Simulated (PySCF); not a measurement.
The scaffold CF3-X carries different groups X. Isolated molecules, 0 K electronic values unless said otherwise. Strings in code marks are SMILES.

The dipole moment from two functionals at the same geometries (B3LYP-D3(BJ)/def2-TZVP), both in PySCF: PBE-D3(BJ)/def2-TZVP and ωB97X-D3(BJ)/def2-TZVP. 

```json
[
 {"species": "X = fluoro (`FC(F)(F)F`)", "PBE-D3(BJ)/def2-TZVP (D)": "0.00", "ωB97X-D3(BJ)/def2-TZVP (D)": "0.00"},
 {"species": "X = chloro (`FC(F)(F)Cl`)", "PBE-D3(BJ)/def2-TZVP (D)": "0.27", "ωB97X-D3(BJ)/def2-TZVP (D)": "0.39"},
 {"species": "X = bromo (`C(Br)(F)(F)F`)", "PBE-D3(BJ)/def2-TZVP (D)": "0.25", "ωB97X-D3(BJ)/def2-TZVP (D)": "0.43"},
 {"species": "X = hydroxy", "PBE-D3(BJ)/def2-TZVP (D)": "1.96", "ωB97X-D3(BJ)/def2-TZVP (D)": "2.03"},
 {"species": "X = germyl (`F[C](F)(F)[GeH3]`)", "PBE-D3(BJ)/def2-TZVP (D)": "2.01", "ωB97X-D3(BJ)/def2-TZVP (D)": "2.34"},
 {"species": "X = selanyl", "PBE-D3(BJ)/def2-TZVP (D)": "1.23", "ωB97X-D3(BJ)/def2-TZVP (D)": "1.47"}
]
```

Over these rows, drawn at random from the members with no instability flagged (it was tested for open shells, ions and some series alone), PBE minus ωB97X-D3(BJ): mean -0.16 D, from -0.32 D to 0.00 D.
